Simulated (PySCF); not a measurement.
**Vertical ionisation from total energies**

System: isobutene (C$_{4}$H$_{8}$), singlet, geometry from GFN2-xTB. Level: PySCF with DF-BLYP/def2-SVP. Sums are taken with unrounded values, so a last digit can differ.

Total energies at one geometry, open shells unrestricted:

```json
[
 {"state": "charge +0, multiplicity 1", "E (Eh)": "-157.00216"},
 {"state": "charge +1, multiplicity 2", "E (Eh)": "-156.66856"},
 {"state": "charge +0, multiplicity 3", "E (Eh)": "-156.83217"}
]
```

The neutral's highest filled level lies at -5.66 eV.

**Question.** Work out the vertical ionisation energy, the singlet-triplet gap and compare with the orbital energy.

**Answer.** IP = E(+1) - E(0) = 0.33360 Eh × 27.2114 eV/Eh = 9.08 eV. The triplet lies 0.17000 Eh = 4.63 eV above the singlet. The orbital estimate -ε(HOMO) = 5.66 eV lies 3.42 eV below this method's own energy difference; for the exact functional the two agree, and approximate functionals with little or no exact exchange put the level too high. All are values of this method in this basis, for the states on which the SCF converged; none is measured.
